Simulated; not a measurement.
A nudged elastic band was laid between two geometries of BClH2 + H4Si (9 atoms, charge 0, multiplicity 1).

Computed with an electronic-structure code, RKS PBE0-D4/def2-SVP.

```
movable images  : 7
climbing image  : yes
spring          : 5.0 eV/Å²
optimiser       : quadratic models (default)
start path      : through a guess of the saddle point
force threshold : 0.05 eV/Å
iteration limit : 60
end points      : relaxed
```

Image 0:

```xyz
9
Properties=species:S:1:pos:R:3
B -0.061 0.474 0.148
Cl 0.387 1.636 1.368
H 0.820 -0.102 -0.439
H -1.226 0.350 -0.127
Si 0.120 -2.723 1.040
H -0.416 -2.954 -0.333
H 1.611 -2.755 1.021
H -0.406 -3.759 1.976
H -0.333 -1.375 1.518
```

Image 8:

```xyz
9
Properties=species:S:1:pos:R:3
B -0.077 -0.468 -0.052
Cl 0.332 0.584 1.910
H 0.789 0.111 -0.668
H -1.214 -0.085 -0.211
Si 0.212 -2.387 0.499
H -0.233 -3.340 -0.570
H 1.633 -2.723 0.841
H -0.595 -2.713 1.731
H -0.352 -0.186 2.693
```

**Question.** Which bonds break or form, and what moves?

**Answer.** Bonds broken: B1–Cl2, Si5–H9. Bonds formed: B1–Si5, Cl2–H9. BClH2 + H4Si becomes BClH6Si.

**Question.** Give the energies along the band, and the barrier.

**Answer.** It converged. The highest image is number 5 of 0 to 8, 1.34 eV above the first end and 0.39 eV above the last; the last end lies 0.96 eV above the first. A vibrational analysis at the climbing image gives 2 clearly imaginary modes (490i, 98i cm⁻¹): a point of higher order. A lower path may pass nearby, or the ends, which weren't checked, may share the extra mode. The orbitals stay closed-shell, which can raise the energy where a bond breaks towards radicals; this wasn't checked here.

| image | path coordinate (Å) | energy (eV) | B1–Cl2 (Å) | Si5–H9 (Å) | B1–Si5 (Å) |
| --- | --- | --- | --- | --- | --- |
| 0 | 0.00 | 0.00 | 1.74 | 1.50 | 3.32 |
| 1 | 0.67 | 0.00 | 1.75 | 1.50 | 3.41 |
| 2 | 1.34 | 0.02 | 1.75 | 1.50 | 3.23 |
| 3 | 2.01 | 0.08 | 1.79 | 1.52 | 2.76 |
| 4 | 2.69 | 0.58 | 1.90 | 1.62 | 2.34 |
| 5 | 3.36 | 1.34 | 2.21 | 2.06 | 2.08 |
| 6 | 4.11 | 1.06 | 2.22 | 2.47 | 2.03 |
| 7 | 4.86 | 0.98 | 2.24 | 2.88 | 2.02 |
| 8 | 5.61 | 0.96 | 2.26 | 3.16 | 2.02 |

**Question.** What is the geometry of the highest image?

**Answer.** 
```xyz
9
Properties=species:S:1:pos:R:3:forces:R:3
B 0.011 -0.339 0.153 0.00 0.01 -0.03
Cl -0.304 0.703 2.072 0.00 0.04 0.03
H 1.053 0.150 -0.202 -0.02 -0.01 0.00
H -1.025 -0.089 -0.408 0.01 0.00 0.01
Si 0.195 -2.358 0.629 0.01 -0.01 0.00
H -0.792 -3.118 -0.196 0.00 0.00 0.00
H 1.583 -2.826 0.335 0.00 0.00 0.01
H -0.084 -2.694 2.069 0.00 0.00 0.00
H -0.143 -0.637 1.719 0.01 -0.03 -0.01
```

The run took 6.1 min on 1 thread of Arm Neoverse V2 (shared host), peak memory 0.14 GiB.
